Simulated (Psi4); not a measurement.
# C4H2N2 (SMILES N#C/C=C/C#N) at wB97X-V/6-31G(d) (spherical functions)

Aim: the vertical singlet–triplet gap of C4H2N2 at wB97X-V/6-31G* (spherical functions), from 2 runs. 

The calculation is run with Psi4 1.11.

**1. Starting point**

The species is C4H2N2 (8 atoms), meant as a singlet with charge 0. As SMILES, `N#C/C=C/C#N`. The shape is that of a PBE0-D4/def2-TZVP optimisation.

Bond lengths: N1–C2 1.152 Å, C2–C3 1.418 Å, C3–C4 1.337 Å, C4–C5 1.418 Å, C5–N6 1.152 Å, C3–H7 1.085 Å, C4–H8 1.085 Å. Angles: N1–C2–C3 178.8°, C2–C3–C4 122.0°, C3–C4–C5 121.9°, C4–C5–N6 178.8°, C2–C3–H7 116.9°, C4–C3–H7 121.2°, C3–C4–H8 121.2°, C5–C4–H8 116.9°.

**2. A single-point energy at wB97X-V/6-31G(d) (spherical functions)**

The input, c4h2n2.xyz:

```xyz
8
C4H2N2
N      1.244320    -2.464580     1.128590
C      0.953880    -1.434180     0.703710
C      0.623540    -0.156980     0.183070
C     -0.623580     0.156950    -0.183090
C     -0.953900     1.434180    -0.703690
N     -1.244220     2.464600    -1.128590
H      1.432450     0.559890     0.094000
H     -1.432500    -0.559890    -0.093990
```

The input, c4h2n2_ase.py:

```python
import numpy as np
from ase.calculators.psi4 import Psi4
from ase.io import read

a = read('c4h2n2.xyz')
calc = Psi4(atoms=a, method='wb97x-v', basis='6-31G*', memory='2200MB', num_threads=1, charge=0, multiplicity=1, label='calc', reference='rks')
calc.psi4.set_options({'puream': True, 'e_convergence': 1e-09, 'd_convergence': 1e-08, 'scf_type': 'pk', 'dft_radial_points': 99, 'dft_spherical_points': 590})
a.calc = calc

print(f'energy: {a.get_potential_energy():.6f} eV')
```

Launch:

```
$ python c4h2n2_ase.py
```

calc.dat:

```text
=> Loading Basis Set <=

    Name: 6-31G*
    Role: ORBITAL
    Keyword: BASIS

         ---------------------------------------------------------
                                   SCF
                              RKS Reference
                        1 Threads,   2098 MiB Core
         ---------------------------------------------------------

  ==> Geometry <==

    Molecular point group: c1
    Full point group: C1

    Geometry (in Angstrom), charge = 0, multiplicity = 1:

       Center              X                  Y                   Z               Mass
    ------------   -----------------  -----------------  -----------------  -----------------
         N            1.244311926408    -2.464578975434     1.128589870828    14.003074004430
         C            0.953871926408    -1.434178975434     0.703709870828    12.000000000000
         C            0.623531926408    -0.156978975434     0.183069870828    12.000000000000
         C           -0.623588073592     0.156951024566    -0.183090129172    12.000000000000
         C           -0.953908073592     1.434181024566    -0.703690129172    12.000000000000
         N           -1.244228073592     2.464601024566    -1.128590129172    14.003074004430
         H            1.432441926408     0.559891024566     0.093999870828     1.007825032230
         H           -1.432508073592    -0.559888975434    -0.093990129172     1.007825032230

  Running in c1 symmetry.

  Rotational constants: A =      1.57302  B =      0.05002  C =      0.04848 [cm^-1]
  Rotational constants: A =  47158.05769  B =   1499.50647  C =   1453.29537 [MHz]
  Nuclear repulsion =  163.069810007038711

  Charge       = 0
  Multiplicity = 1
  Electrons    = 40
  Nalpha       = 20
  Nbeta        = 20

  ==> Algorithm <==

  SCF Algorithm Type is PK.
  DIIS enabled.
  MOM disabled.
  Fractional occupation disabled.
  Guess Type is SAD.
  Energy threshold   = 1.00e-09
  Density threshold  = 1.00e-08
  Integral threshold = 1.00e-12

  ==> Primary Basis <==

  Basis Set: 6-31G*
    Blend: 6-31G*
    Number of shells: 40
    Number of basis functions: 88
    Number of Cartesian functions: 94
    Spherical Harmonics?: true
    Max angular momentum: 2

  ==> DFT Potential <==

   => LibXC <=

    Version 7.1.2

   => Composite Functional: WB97X-V <=

    wB97X-V Hyb-GGA Exchange-Correlation Functional

    Deriv               =              1
    GGA                 =           TRUE
    Meta                =          FALSE

    Exchange Hybrid     =           TRUE
    MP2 Hybrid          =          FALSE

   => Exchange-Correlation Functionals <=

    1.0000   wB97X-V range-separated functional

   => Exact (HF) Exchange <=

    0.8330            HF,LR [omega = 0.3000]
    0.1670               HF

   => LibXC Density Thresholds  <==

    XC_HYB_GGA_XC_WB97X_V:  1.00E-14

   => VV10 Non-Local Parameters <=

    VV10 B              =     6.0000E+00
    VV10 C              =     1.0000E-02

   => Molecular Quadrature <=

    Radial Scheme          =       TREUTLER
    Pruning Scheme         =           NONE
    Nuclear Scheme         =       TREUTLER

    Blocking Scheme        =         OCTREE
    BS radius alpha        =              1
    Pruning alpha          =              1
    Radial Points          =             99
    Spherical Points       =            590
    Total Points           =         435439
    Total Blocks           =           3126
    Max Points             =            256
    Max Functions          =             85
    Weights Tolerance      =       1.00E-15

  ==> Integral Setup <==

  Using in-core PK algorithm.
   Calculation information:
      Number of atoms:                   8
      Number of AO shells:              40
      Number of primitives:             98
      Number of atomic orbitals:        94
      Number of basis functions:        88

      Integral cutoff                 1.00e-12
      Number of threads:                 1

  Performing in-core PK
  Using 23008458 doubles for integral storage.
  We computed 278337 shell quartets total.
  Whereas there are 336610 unique shell quartets.

  Computing range-separated integrals for PK
  We computed 278337 wK shell quartets total.
  Whereas there are 336610 wK unique shell quartets.

  ==> DiskJK: Disk-Based J/K Matrices <==

    J tasked:                  Yes
    K tasked:                  Yes
    wK tasked:                 Yes
    Omega:               3.000E-01
    Memory [MiB]:              694
    Schwarz Cutoff:          1E-12

  Cached 100.0% of DFT collocation blocks in 0.858 [GiB].

  Minimum eigenvalue in the overlap matrix is 1.2883966371E-03.
  Reciprocal condition number of the overlap matrix is 2.7137731388E-04.
    Using symmetric orthogonalization.

  ==> Pre-Iterations <==

  SCF Guess: Superposition of Atomic Densities via on-the-fly atomic UHF (no occupation information).

   -------------------------
    Irrep   Nso     Nmo
   -------------------------
     A         88      88
   -------------------------
    Total      88      88
   -------------------------

  ==> Iterations <==

                        Total Energy        Delta E     RMS |[F,P]|

   @RKS iter SAD:  -261.68235636674785   -2.61682e+02   0.00000e+00
   @RKS iter   1:  -262.80409683537965   -1.12174e+00   6.85030e-03 DIIS/ADIIS
   @RKS iter   2:  -262.69519216035008    1.08905e-01   9.20411e-03 DIIS/ADIIS
   @RKS iter   3:  -262.97672634955984   -2.81534e-01   8.04036e-04 DIIS/ADIIS
   @RKS iter   4:  -262.97951260290989   -2.78625e-03   1.99604e-04 DIIS/ADIIS
   @RKS iter   5:  -262.97970896205851   -1.96359e-04   5.26210e-05 DIIS
   @RKS iter   6:  -262.97972375068991   -1.47886e-05   1.08485e-05 DIIS
   @RKS iter   7:  -262.97972500936407   -1.25867e-06   2.55086e-06 DIIS
   @RKS iter   8:  -262.97972511877981   -1.09416e-07   7.63434e-07 DIIS
   @RKS iter   9:  -262.97972513155111   -1.27713e-08   2.32932e-07 DIIS
   @RKS iter  10:  -262.97972513239591   -8.44807e-10   1.99197e-07 DIIS
   @RKS iter  11:  -262.97972513256542   -1.69507e-10   4.11422e-08 DIIS
   @RKS iter  12:  -262.97972513257901   -1.35856e-11   6.22102e-09 DIIS
  Energy and wave function converged.

  ==> Post-Iterations <==

   Electrons on quadrature grid:
      Ntotal   =   39.9999998664 ; deviation = -1.336e-07

    Orbital Energies [Eh]
    ---------------------

    Doubly Occupied:

       1A    -14.458756     2A    -14.458752     3A    -10.376062
       4A    -10.375303     5A    -10.349105     6A    -10.349079
       7A     -1.073204     8A     -1.065431     9A     -0.996318
      10A     -0.852679    11A     -0.702754    12A     -0.674030
      13A     -0.585478    14A     -0.538925    15A     -0.501906
      16A     -0.495146    17A     -0.490739    18A     -0.471630
      19A     -0.463463    20A     -0.399236

    Virtual:

      21A     -0.024651    22A      0.097397    23A      0.105278
      24A      0.167028    25A      0.189211    26A      0.214973
      27A      0.223418    28A      0.261973    29A      0.342877
      30A      0.348141    31A      0.464855    32A      0.509806
      33A      0.578347    34A      0.600837    35A      0.640832
      36A      0.657293    37A      0.691124    38A      0.713929
      39A      0.715266    40A      0.740029    41A      0.756599
      42A      0.761171    43A      0.797461    44A      0.831671
      45A      0.903271    46A      0.914186    47A      0.938599
      48A      0.953732    49A      0.980378    50A      0.985313
      51A      1.023235    52A      1.074974    53A      1.127652
      54A      1.205567    55A      1.302302    56A      1.383280
      57A      1.439252    58A      1.442134    59A      1.545933
      60A      1.592073    61A      1.609197    62A      1.624854
      63A      1.659675    64A      1.690672    65A      1.705097
      66A      1.764325    67A      1.857614    68A      1.938601
      69A      2.031152    70A      2.035314    71A      2.041008
      72A      2.053240    73A      2.081609    74A      2.109407
      75A      2.115992    76A      2.195027    77A      2.365293
      78A      2.396193    79A      2.576673    80A      2.588510
      81A      2.880053    82A      2.885328    83A      2.899766
      84A      2.905952    85A      3.084069    86A      3.088238
      87A      3.460054    88A      3.489839

    Final Occupation by Irrep:
              A
    DOCC [    20 ]
    NA   [    20 ]
    NB   [    20 ]

  @RKS Final Energy:  -262.97972513257901

   => Energetics <=

    Nuclear Repulsion Energy =            163.0698100070387113
    One-Electron Energy =                -675.8912837796647182
    Two-Electron Energy =                 274.8858577406015797
    DFT Exchange-Correlation Energy =     -25.2046219743756019
    Empirical Dispersion Energy =           0.0000000000000000
    VV10 Nonlocal Energy =                  0.1605128738209739
    Total Energy =                       -262.9797251325790057

Computation Completed

Properties will be evaluated at   0.000000,   0.000000,   0.000000 [a0]

Properties computed using the SCF density matrix

 Multipole Moments:

 ------------------------------------------------------------------------------------
     Multipole            Electronic (a.u.)      Nuclear  (a.u.)        Total (a.u.)
 ------------------------------------------------------------------------------------

 L = 1.  Multiply by 2.5417464519 to convert [e a0] to [Debye]
 Dipole X            :         -0.0000122           -0.0000623           -0.0000744
 Dipole Y            :         -0.0000204            0.0000019           -0.0000185
 Dipole Z            :          0.0000057            0.0000091            0.0000148
 Magnitude           :                                                    0.0000781

 ------------------------------------------------------------------------------------

	total time  =        186 seconds =       3.10 minutes
```

The script printed:

```text
energy: -7156.042817 eV
```

Wall time 3.1 min (1 thread of Intel Xeon Platinum 8259CL at 2.50GHz (Skylake/Cascade Lake), shared host); peak memory 1.3 GiB.

(Part 1 of 2 ends here.)
